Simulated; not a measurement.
A made-up structure of C2H2S2, closed shell:

C1  (1.706, 0.568, -0.017)
C2  (0.759, -0.121, 0.266)
S3  (-0.502, -1.113, 0.752)
S4  (-1.961, -0.785, -0.656)
H5  (-0.426, -2.235, 1.519)
H6  (-2.544, 0.277, -0.068)
(Å)

It is relaxed with PBE-D4/def2-SVP and then PBE0-D4/def2-TZVP. Atoms count as bonded within 1.22 times the sum of their covalent radii (H–H: 0.88 Å). The end point is not checked to be a true minimum.

Does its bonding change? (Judge from chemistry; the calculation decides.)

By the calculation: No: no bond forms or breaks.

Where it ends: The first stage lowers the energy by 1.75 eV in 11 steps. It ends as C₂H₂S₂ ([C][C][SH][SH]):
C1  (1.873, 0.436, 0.031)
C2  (0.836, -0.199, 0.355)
S3  (-0.554, -0.737, 0.979)
S4  (-2.074, -0.993, -0.488)
H5  (-0.390, -2.085, 1.065)
H6  (-2.659, 0.168, -0.148)
(Å)

Labels in which every atom is bracketed show which atoms are joined, not bond orders.

For scale, one of the runs: PBE0-D4/def2-TZVP relaxation, 148 basis functions, launched by `dft run in.yaml --threads 2 --pin off --events-out ev --progress --plain --max-ram 4352MiB`. The run took about 29 s on 2 CPU threads of an Arm Neoverse V1 (shared host).
